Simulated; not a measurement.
Reaction: CH2F2 (SMILES FCF) → CHF2 (SMILES F[CH]F, doublet) + H (doublet) (the C-H bond breaks)
Each species at its own B3LYP-D3(BJ)/def2-TZVP minimum.

Property: bond dissociation energy (enthalpy at 298 K, B3LYP-D3(BJ) rigid-rotor harmonic-oscillator terms), in kcal/mol. Open shells are spin-unrestricted; no spin-orbit coupling. CBS(X,Y): correlation extrapolated as X^-3, Hartree-Fock from the larger set (Q,5: extrapolated as (X+1)exp(-9√X)). A bracket is a step between two methods taken in the basis named. Functionals run without relativity, which enters their misses. Double hybrids freeze cores in their MP2 part. 'core' is core correlation in cc-pwCVTZ, 'X2C' scalar relativity in cc-pVTZ-DK, both at CCSD(T). Where a partner has so few electrons that a lower coupled-cluster level is exact, that level stands in.

CCSD(T)/CBS(cc-pVQZ,cc-pV5Z) + [CCSDT(Q) - CCSD(T)]/cc-pVDZ + core + X2C gives 101.8 kcal/mol.

Q: How far off this value is PBE/def2-TZVPD, in which direction, and which of these levels come nearer: r2SCAN/def2-TZVPD, B3LYP/def2-TZVPD, PBE0/def2-TZVPD, B2PLYP/def2-TZVPD, CCSD(T)/CBS(cc-pVQZ,cc-pV5Z) + core + X2C?

A: PBE gives 95.6 kcal/mol, 6.2 kcal/mol below it. Differences of the others: r2SCAN/def2-TZVPD -6.6; B3LYP/def2-TZVPD -3.4; PBE0/def2-TZVPD -5.4; B2PLYP/def2-TZVPD -3.3; CCSD(T)/CBS(cc-pVQZ,cc-pV5Z) + core + X2C 0.1 kcal/mol. Nearer than PBE: B3LYP/def2-TZVPD, PBE0/def2-TZVPD, B2PLYP/def2-TZVPD, CCSD(T)/CBS(cc-pVQZ,cc-pV5Z) + core + X2C.
